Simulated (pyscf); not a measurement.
Optimised with ωB97X-D3(BJ)/def2-SVP in PySCF.

**Question.** Estimate the classical barrier height and the reaction energy of O=Cr(=O)=O + NH₃ → H₂N–Cr(=O)(=O)–OH at ωB97M-D3(BJ)/def2-TZVP. The step runs on the singlet surface, breaks H–N and forms Cr–N, H–O; take the separated reactants as zero.

**Answer.** ΔE‡ = -17.6 kcal/mol, ΔE = -53.9 kcal/mol. Zero-point energy shifts the barrier by -0.8 kcal/mol. It is an addition across a multiple bond or ene-type step, with an imaginary mode of 1827i cm⁻¹. On the reactant side the descent ends in an adduct with a Cr–N contact, 58.6 kcal/mol under the separated species and 39.6 kcal/mol under the saddle at ωB97X-D3(BJ)/def2-TZVP. At ωB97M-D3(BJ) the saddle lies under the separated reactants, which points to a path from their complex (located at ωB97X-D3(BJ) alone). What is counted as formed (Cr–N) is already present as a longer contact in the reactant adduct; forming that adduct is a step of its own. One saddle was located; it need not be the lowest between these sides.
